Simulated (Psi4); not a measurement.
# CHFO (formyl fluoride): MP2/pcseg-0 (density fitting, density fitting for correlation, sweep point 1)

Aim: the energy change on altering one bond length of CHFO (formyl fluoride) at MP2/pcseg-0 (density fitting, density fitting for correlation, sweep point 1), from 2 runs. 

The results are computed with Psi4 1.11.

## Step 1: The molecule

CHFO has 4 atoms, charge 0, and is taken as a singlet. As SMILES, `O=CF`. Geometry: relaxed at PBE0-D4/def2-TZVP.

Bond lengths: O1–C2 1.174 Å, C2–F3 1.336 Å, C2–H4 1.097 Å. Angles: O1–C2–F3 122.9°, O1–C2–H4 127.8°, F3–C2–H4 109.3°.

## Step 2: A single-point energy at MP2/pcseg-0 (density fitting, density fitting for correlation, sweep point 1)

Contents of input.dat:

```
memory 1600 mb

molecule {
  0 1
  O     -0.889340     0.201180     0.827740
  C     -0.046400     0.067520     0.021620
  F      0.585200    -1.091810    -0.181820
  H      0.350540     0.823120    -0.667550
  symmetry c1
}

set basis pcseg-0
set puream true
set scf_type df
set num_frozen_docc 3

energy('mp2')
print_variables()
```

Launch:

```bash
psi4 -i input.dat -o output.dat -n 1
```

output.dat:

```text
[...]
  Running in c1 symmetry.
[...]
  Nuclear repulsion =   67.665503781209736
[...]
  Multiplicity = 1
[...]
  Nalpha       = 12
  Nbeta        = 12
[...]
    Number of basis functions: 29
[...]
   @DF-RHF iter   1:  -212.00077902618813   -4.74497e-01   1.58851e-02 DIIS/ADIIS
[...]
   @DF-RHF iter  12:  -212.09486741949854   -3.41061e-13   2.48591e-09 DIIS
[...]
    Orbital Energies [Eh]
    ---------------------
    Doubly Occupied:
       1A    -26.346445     2A    -20.621955     3A    -11.457083
       4A     -1.675747     5A     -1.483158     6A     -0.908346
       7A     -0.801317     8A     -0.734829     9A     -0.725842
      10A     -0.638900    11A     -0.563053    12A     -0.517110
[...]
  @DF-RHF Final Energy:  -212.09486741949854
   => Energetics <=
    Nuclear Repulsion Energy =             67.6655037812097362
    One-Electron Energy =                -426.5731705805131924
    Two-Electron Energy =                 146.8127993798049147
    Total Energy =                       -212.0948674194985415
[...]
 Multipole Moments:
 ------------------------------------------------------------------------------------
     Multipole            Electronic (a.u.)      Nuclear  (a.u.)        Total (a.u.)
 ------------------------------------------------------------------------------------
 L = 1.  Multiply by 2.5417464519 to convert [e a0] to [Debye]
 Dipole X            :          0.7284475           -0.2277781            0.5006694
 Dipole Y            :         -1.1981039            1.8022228            0.6041190
 Dipole Z            :         -0.2871973           -0.4500990           -0.7372963
 Magnitude           :                                                    1.0766779
[...]
```

Wall time 2.6 s (1 thread of Intel Xeon at 2.70GHz, shared host); peak memory 0.18 GiB.

## Step 3: The distorted shape at the same level

Contents of chfo.dat:

```
memory 1600 MB

molecule geom {
  0 1
  O     -1.087800    -0.176602     1.172308
  C     -0.244860    -0.310262     0.366188
  F      0.386740    -1.469592     0.162748
  H      0.350540     0.823120    -0.667550
  symmetry c1
}

set puream true
set scf_type df
set num_frozen_docc 3

E, wfn = energy('mp2/pcseg-0', return_wfn=True)
print_variables()
```

Launch:

```bash
psi4 -n 1 chfo.dat chfo.out
```

chfo.out:

```text
[...]
  Running in c1 symmetry.
[...]
  Nuclear repulsion =   65.850666743989862
[...]
  Multiplicity = 1
[...]
  Nalpha       = 12
  Nbeta        = 12
[...]
    Number of basis functions: 29
[...]
   @DF-RHF iter   1:  -211.89864475137404   -6.00376e-01   1.68191e-02 ADIIS/DIIS
[...]
   @DF-RHF iter  12:  -212.00609946677747   -4.54747e-13   4.52724e-09 DIIS
[...]
    Orbital Energies [Eh]
    ---------------------
    Doubly Occupied:
       1A    -26.366412     2A    -20.639118     3A    -11.500309
       4A     -1.688762     5A     -1.496527     6A     -0.873680
       7A     -0.767886     8A     -0.747074     9A     -0.730528
      10A     -0.615712    11A     -0.576330    12A     -0.473813
[...]
  @DF-RHF Final Energy:  -212.00609946677747
   => Energetics <=
    Nuclear Repulsion Energy =             65.8506667439898621
    One-Electron Energy =                -422.7612302870870167
    Two-Electron Energy =                 144.9044640763196981
    Total Energy =                       -212.0060994667774708
[...]
 Multipole Moments:
 ------------------------------------------------------------------------------------
     Multipole            Electronic (a.u.)      Nuclear  (a.u.)        Total (a.u.)
 ------------------------------------------------------------------------------------
 L = 1.  Multiply by 2.5417464519 to convert [e a0] to [Debye]
 Dipole X            :          0.5184737           -0.0417234            0.4767503
 Dipole Y            :         -1.6514485            2.1563905            0.5049419
 Dipole Z            :          0.0976487           -0.7731288           -0.6754801
 Magnitude           :                                                    0.9687779
[...]
```

It took 2.7 s on 1 thread of Intel Xeon at 2.70GHz, shared host; peak memory 0.18 GiB.

## Step 4: Results

At MP2/pcseg-0 (density fitting, density fitting for correlation, sweep point 1), 3 core orbitals frozen:

| quantity | value |
| --- | --- |
| first shape: total energy | -212.43864 Eh |
| first shape: HOMO energy (Hartree–Fock orbitals) | -14.07 eV |
| first shape: LUMO energy (Hartree–Fock orbitals) | 3.64 eV |
| first shape: HOMO–LUMO gap (Hartree–Fock orbitals) | 17.71 eV |
| first shape: correlation energy (3 core orbitals frozen) | -343.8 mEh |
| distorted shape: total energy | -212.36800 Eh |
| distorted shape: HOMO energy (Hartree–Fock orbitals) | -12.89 eV |
| distorted shape: LUMO energy (Hartree–Fock orbitals) | 1.85 eV |
| distorted shape: HOMO–LUMO gap (Hartree–Fock orbitals) | 14.74 eV |
| distorted shape: correlation energy (3 core orbitals frozen) | -361.9 mEh |
| energy change with the C2–H4 bond stretched from 1.097 to 1.645 Å | 1.922 eV |

In words: With the C2–H4 bond stretched from 1.097 to 1.645 Å the energy rises by 1.92 eV (44 kcal/mol). The first shape isn't relaxed at this level, so the change isn't measured from a minimum.
